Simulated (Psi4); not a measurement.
# SOF2 (thionyl fluoride) at PBE0/aug-cc-pVDZ

Aim: the vertical ionisation energy of SOF2 (thionyl fluoride) at PBE0/aug-cc-pVDZ, from 2 runs. 

The results are computed with Psi4 1.11.

2 further runs of the same task are left out: 2 set aside as unsound or not needed.

### Step 1. The system as given

The species is SOF2 (4 atoms), meant as a singlet with charge 0. SMILES: `O=S(F)F`. The coordinates come from a PBE0-D4/def2-TZVP relaxation.

Bond lengths: O1–S2 1.419 Å, S2–F3 1.588 Å, S2–F4 1.588 Å. Angles: O1–S2–F3 106.5°, O1–S2–F4 106.4°, F3–S2–F4 93.0°.

### Step 2. Energy and forces at PBE0/aug-cc-pVDZ

The input, job.inp:

```
memory 1.6 GB

molecule m {
  0 1
  O
  S 1 1.418942
  F 2 1.587883 1 106.45498
  F 2 1.587906 1 106.44924 3 -98.30188
  units angstrom
  symmetry c1
}

set basis aug-cc-pVDZ
set reference rks
set puream true
set e_convergence 1e-09
set d_convergence 1e-08
set scf_type pk
set dft_radial_points 99
set dft_spherical_points 590

energy_value, wavefunction = gradient('pbe0', return_wfn=True)
oeprop(wavefunction, 'MULLIKEN_CHARGES', 'WIBERG_LOWDIN_INDICES', 'DIPOLE', title='PBE0')
```

On the command line:

```
$ psi4 -i job.inp -o job.out -n 1
```

job.out:

```text
[...]
  Running in c1 symmetry.
[...]
  Nuclear repulsion =  193.929513181049799
[...]
  Multiplicity = 1
[...]
  Nalpha       = 21
  Nbeta        = 21
[...]
    Number of basis functions: 96
[...]
   @RKS iter   1:  -672.48820825544476    2.62845e-01   7.79730e-03 DIIS/ADIIS
[...]
   @RKS iter  12:  -672.69406393025440   -2.84217e-12   4.79605e-09 DIIS
[...]
    Orbital Energies [Eh]
    ---------------------
    Doubly Occupied:
       1A    -89.303151     2A    -24.853730     3A    -24.853718
       4A    -19.279272     5A     -8.245082     6A     -6.182330
       7A     -6.181765     8A     -6.173107     9A     -1.347054
      10A     -1.286462    11A     -1.150198    12A     -0.762292
      13A     -0.628148    14A     -0.590061    15A     -0.562853
      16A     -0.513470    17A     -0.503682    18A     -0.478171
      19A     -0.436237    20A     -0.407813    21A     -0.357151
[...]
  @RKS Final Energy:  -672.69406393025440
   => Energetics <=
    Nuclear Repulsion Energy =            193.9295131810497992
    One-Electron Energy =               -1315.5985526734107225
    Two-Electron Energy =                 490.4688552684497722
    DFT Exchange-Correlation Energy =     -41.4938797063431721
    Empirical Dispersion Energy =           0.0000000000000000
    VV10 Nonlocal Energy =                  0.0000000000000000
    Total Energy =                       -672.6940639302544014
[...]
  -Total Gradient:
     Atom            X                  Y                   Z
    ------   -----------------  -----------------  -----------------
       1       -0.000120871361    -0.000093684435     0.056178216052
       2       -0.034093906672    -0.029504649723    -0.035512191533
       3       -0.000027049520     0.034571141111    -0.010329215855
       4        0.034190291694    -0.005016265698    -0.010331604496
[...]
 Multipole Moments:
 ------------------------------------------------------------------------------------
     Multipole            Electronic (a.u.)      Nuclear  (a.u.)        Total (a.u.)
 ------------------------------------------------------------------------------------
 L = 1.  Multiply by 2.5417464519 to convert [e a0] to [Debye]
 Dipole X            :         -0.4826605            0.8036247            0.3209641
 Dipole Y            :         -0.4173962            0.6948361            0.2774399
 Dipole Z            :          1.4887165           -0.9763481            0.5123684
 Magnitude           :                                                    0.6652159
[...]
  Mulliken Charges: (a.u.)
   Center  Symbol    Alpha    Beta     Spin     Total
       1     O     4.29626  4.29626  0.00000 -0.59252
       2     S     7.26609  7.26609  0.00000  1.46782
       3     F     4.71883  4.71883  0.00000 -0.43765
       4     F     4.71883  4.71883  0.00000 -0.43766
   Total alpha = 21.00000, Total beta = 21.00000, Total charge = -0.00000
  Wiberg Bond Indices using Orthogonal Lowdin Orbitals:
[...]
```

Run time: 30 s. Hardware: 1 thread of Intel Xeon Platinum 8375C at 2.90GHz (Ice Lake), shared host; peak memory 0.76 GiB.

### Step 3. The doublet cation: a single-point energy at UPBE0/aug-cc-pVDZ

The input, input.in:

```
memory 1600 MB

molecule {
  1 2
  O      0.932400     0.066600    -1.017800
  S     -0.151300    -0.426200    -0.245700
  F     -1.124400     0.804200     0.000400
  F      0.343300    -0.444600     1.263100
  symmetry c1
  no_reorient
  no_com
}

set {
  basis aug-cc-pVDZ
  reference uks
  puream true
  e_convergence 1e-09
  d_convergence 1e-08
  scf_type pk
  dft_radial_points 99
  dft_spherical_points 590
  maxiter 200
}

e_tot, wfn = energy('pbe0', return_wfn=True)
```

On the command line:

```
$ psi4 input.in input.out -n 1
```

input.out:

```text
[...]
  Running in c1 symmetry.
[...]
  Nuclear repulsion =  193.929517133174812
[...]
  Multiplicity = 2
[...]
  Nalpha       = 21
  Nbeta        = 20
[...]
    Number of basis functions: 96
[...]
   @UKS iter   1:  -671.99202696807072    7.59026e-01   7.71113e-03 DIIS/ADIIS
[...]
   @UKS iter  15:  -672.23836427175820   -3.43334e-11   9.24528e-09 DIIS
[...]
   @S^2 Observed:                7.623463243E-01
[...]
    Orbital Energies [Eh]
    ---------------------
    Alpha Occupied:
       1A    -89.645661     2A    -25.157353     3A    -25.157342
       4A    -19.662792     5A     -8.585009     6A     -6.521158
       7A     -6.520800     8A     -6.517065     9A     -1.646815
      10A     -1.578394    11A     -1.506727    12A     -1.075181
      13A     -0.923959    14A     -0.909296    15A     -0.878046
      16A     -0.811915    17A     -0.793996    18A     -0.762155
      19A     -0.760129    20A     -0.731647    21A     -0.708942
    Alpha Virtual:
      22A     -0.353158    23A     -0.305620    24A     -0.222672
      25A     -0.154937    26A     -0.109106    27A     -0.104745
[...]
  @UKS Final Energy:  -672.23836427175820
   => Energetics <=
    Nuclear Repulsion Energy =            193.9295171331748122
    One-Electron Energy =               -1302.3654406362352347
    Two-Electron Energy =                 477.3736859766744942
    DFT Exchange-Correlation Energy =     -41.1761267453724145
    Empirical Dispersion Energy =           0.0000000000000000
    VV10 Nonlocal Energy =                  0.0000000000000000
    Total Energy =                       -672.2383642717582006
[...]
 Multipole Moments:
 ------------------------------------------------------------------------------------
     Multipole            Electronic (a.u.)      Nuclear  (a.u.)        Total (a.u.)
 ------------------------------------------------------------------------------------
 L = 1.  Multiply by 2.5417464519 to convert [e a0] to [Debye]
 Dipole X            :          3.4912410           -3.7633896           -0.2721486
 Dipole Y            :          4.9793615           -5.7636647           -0.7843032
 Dipole Z            :          0.8672707           -1.3267767           -0.4595060
 Magnitude           :                                                    0.9488636
[...]
```

Wall time 26 s (1 thread of Intel Xeon Platinum 8375C at 2.90GHz (Ice Lake), shared host); peak memory 0.76 GiB.

### Step 4. What came out

Level: PBE0/aug-cc-pVDZ.

| quantity | value |
| --- | --- |
| singlet SOF2: total energy | -672.69406 Eh |
| singlet SOF2: dipole moment | 1.69 D |
| singlet SOF2: HOMO energy | -9.72 eV |
| singlet SOF2: LUMO energy | -1.33 eV |
| singlet SOF2: HOMO–LUMO gap | 8.38 eV |
| singlet SOF2: largest force on an atom | 2.951 eV/Å |
| doublet cation: total energy | -672.23836 Eh |
| doublet cation: HOMO energy (highest over α and β) | -19.29 eV |
| doublet cation: LUMO energy (lowest over α and β) | -15.08 eV |
| doublet cation: ⟨S²⟩ | 0.762 |
| vertical ionisation energy (to the doublet cation) | 12.400 eV |

The vertical ionisation energy comes to 12.40 eV (1196 kJ/mol). The largest force (singlet SOF2) is 2.95 eV/Å: the shape isn't a stationary point for this species at this level. −ε(HOMO) before ionisation, 9.72 eV, is 2.68 eV below this ionisation energy. Mulliken charges (singlet SOF2) run from -0.59 on O1 to +1.47 on S2; in a basis this large or diffuse they mean little.
